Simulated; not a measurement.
Geometry optimisation, RKS B3LYP-D4/def2-SVP.

The input (input.yaml):

```yaml
crystal:
  periodic: [false, false, false]
  atoms:
    - { symbol: Si, position_ang: [0.0, 0.0, 0.0] }
    - { symbol: H, position_ang: [0.9994, 0.0, 1.3254] }
    - { symbol: H, position_ang: [1.5827, 0.0, 0.5009] }
    - { symbol: "N", position_ang: [-0.8572, 1.4851, -0.6061] }
    - { symbol: H, position_ang: [-1.8773, 1.43, -0.8888] }
    - { symbol: H, position_ang: [-0.3367, 2.4058, -0.6766] }
    - { symbol: Cl, position_ang: [-1.0032, -1.7381, -0.7093] }
basis:
  gaussian: { orbitals: def2-SVP }
hamiltonian:
  xc: b3lyp
  dispersion: d4
relax:
  f_tol: 0.15
  max_steps: 25
  restrain:
    - { distance: [1, 2], at: 1.86, k: 30.0 }
    - { distance: [0, 1], at: 1.46, k: 30.0 }
    - { distance: [0, 2], at: 1.46, k: 30.0 }
output:
  orbitals: {}
```

Run as:

```bash
$ dft run input.yaml --threads 1 --pin off --max-ram 2048MiB --backend cpu --events-out ev --progress --plain --runs-dir out
```

Question: Where does it end, and by what steps?

Answer: It converged. The restraints hold the end off the free minimum. After 5 steps the energy has fallen by 4.351 eV (the restraints' own energy left out); H2 moved furthest, 0.61 Å.

```tsv
step	energy less start (eV)	largest force component (eV/Å)	accepted
0	0.0000	4.246	yes
1	-1.7634	3.660	yes
2	-3.2237	2.457	yes
3	-4.2283	1.651	yes
4	-4.3420	1.546	yes
5	-4.3513	1.540	yes
```

```xyz
7
Properties=species:S:1:pos:R:3
Si 0.104 0.064 0.080
H 0.410 -0.045 1.493
H 1.547 0.105 -0.056
N -0.720 1.403 -0.584
H -1.727 1.413 -0.708
H -0.289 2.313 -0.694
Cl -0.816 -1.671 -0.584
```

Time of the run: 15 s on 1 thread of Arm Neoverse V2 (shared host), peak memory 0.14 GiB.
